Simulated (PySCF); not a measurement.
Input file for PySCF: U-HF/6-31G* on NaF, a point of a bond scan (R = 1.927 Å).

```python
from pyscf import gto, scf, dft, mp
from pyscf.data.elements import chemcore

mol = gto.M(
    atom='''
    Na   -0.00000000   -0.00000000   -0.86715616
    F     0.00000000    0.00000000    1.05985753
    ''',
    basis='6-31g*',
    cart=True,
    charge=0, spin=0, verbose=3, max_memory=1800)
mf = scf.UHF(mol)
mf.conv_tol = 1e-8
mf.max_cycle = 100
mf.init_guess_breaksym = True
mf.kernel()
if not mf.converged:
    mf = mf.newton().run(mf.mo_coeff, mf.mo_occ)
for _ in range(4):
    mo, _, stable, _ = mf.stability(return_status=True)
    if stable:
        break
    mf.kernel(mf.make_rdm1(mo, mf.mo_occ))
```

It printed:

```
converged SCF energy = -261.30129771076  <S^2> = 1.0444978e-11  2S+1 = 1
<class 'pyscf.scf.uhf.UHF'> wavefunction is stable in the internal stability analysis
```

The run converged.

Cost: very roughly 0.19 core-seconds.
